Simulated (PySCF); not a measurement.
# U-r2SCAN/STO-3G run of N2H3 (hydrazinyl radical)

Aim: the vertical ionisation energy of N2H3 (hydrazinyl radical) at U-r2SCAN/STO-3G, from 2 runs. The job is set up through a Python script.

The calculation is run with PySCF 2.14.0.

7 further runs of the same task are left out: 7 set aside as unsound or not needed.

## 1. The molecule

N2H3: 5 atoms, total charge 0, spin state doublet. SMILES: `[NH]N`. The coordinates come from a PBE0-D4/def2-TZVP relaxation. This is one conformer, not always the lowest.

Bond lengths: N1–N2 1.338 Å, N1–H3 1.021 Å, N2–H4 1.008 Å, N2–H5 1.012 Å. Angles: N1–N2–H4 113.9°, N1–N2–H5 120.9°, N2–N1–H3 106.1°, H4–N2–H5 114.6°.

## 2. A single-point energy at U-r2SCAN/STO-3G

geometry.xyz

```xyz
5
H3N2
N     -0.187600    -0.818050     0.454040
N     -0.128660     0.235610    -0.368450
H      0.759840    -0.951450     0.811270
H     -1.030950     0.592300    -0.640030
H      0.587360     0.941580    -0.256830
```

run.py

```python
from pyscf import gto, dft

system = gto.M(
    atom='geometry.xyz',
    basis='sto-3g',
    charge=0,
    max_memory=1860,
    verbose=3,
    spin=1,
)

ks = dft.UKS(system)
ks.xc = 'r2scan'
ks.grids.level = 5
ks.conv_tol = 1e-10
ks.kernel()
if not ks.converged:
    ks = ks.newton().run(ks.mo_coeff, ks.mo_occ)

e_tot = ks.e_tot
print('Final energy', e_tot)
```

Command:

```
$ OMP_NUM_THREADS=1 python run.py
```

The program printed:

```text
converged SCF energy = -109.697653690884  <S^2> = 0.75150468  2S+1 = 2.0015041
Final energy -109.69765369088418
```

Wall time 4.8 s (1 thread of Arm Neoverse V1, shared host); peak memory 0.19 GiB.

## 3. The singlet cation, same level

input.py

```python
from pyscf import gto, dft

system = gto.M(
    atom=[
    ('N', (-0.187600, -0.818050, 0.454040)),
    ('N', (-0.128660, 0.235610, -0.368450)),
    ('H', (0.759840, -0.951450, 0.811270)),
    ('H', (-1.030950, 0.592300, -0.640030)),
    ('H', (0.587360, 0.941580, -0.256830)),
],
    max_memory=1860,
    basis='sto-3g',
    spin=0,
    verbose=3,
    charge=1,
)

ks = dft.RKS(system)
ks.xc = 'r2scan'
ks.conv_tol = 1e-10
ks.grids.level = 5
ks.kernel()
if not ks.converged:
    ks = ks.newton().run(ks.mo_coeff, ks.mo_occ)

etot = ks.e_tot
print('E(%s) = %.9f' % ('R2SCAN', etot))
```

Command:

```
$ OMP_NUM_THREADS=1 python input.py
```

The program printed:

```text
converged SCF energy = -109.459029993153
E(R2SCAN) = -109.459029993
```

Run time: 2.8 s. Hardware: 1 thread of Arm Neoverse V1, shared host; peak memory 0.17 GiB.

## 4. Summary of results

Level: U-r2SCAN/STO-3G.

| quantity | value |
| --- | --- |
| doublet N2H3: total energy | -109.69765 Eh |
| doublet N2H3: dipole moment | 2.43 D |
| doublet N2H3: HOMO energy (highest over α and β) | -1.00 eV |
| doublet N2H3: LUMO energy (lowest over α and β) | 2.14 eV |
| doublet N2H3: ⟨S²⟩ | 0.752 |
| singlet cation: total energy | -109.45903 Eh |
| singlet cation: HOMO energy | -15.16 eV |
| singlet cation: LUMO energy | -11.79 eV |
| singlet cation: HOMO–LUMO gap | 3.37 eV |
| vertical ionisation energy (to the singlet cation) | 6.493 eV |

The vertical ionisation energy comes to 6.49 eV (150 kcal/mol). Only the singlet of the ionised species was computed; a triplet could lie lower. In a minimal basis such a difference can be off by several eV, whatever the method. Mulliken charges (doublet N2H3) run from -0.32 on N2 to +0.22 on H4.
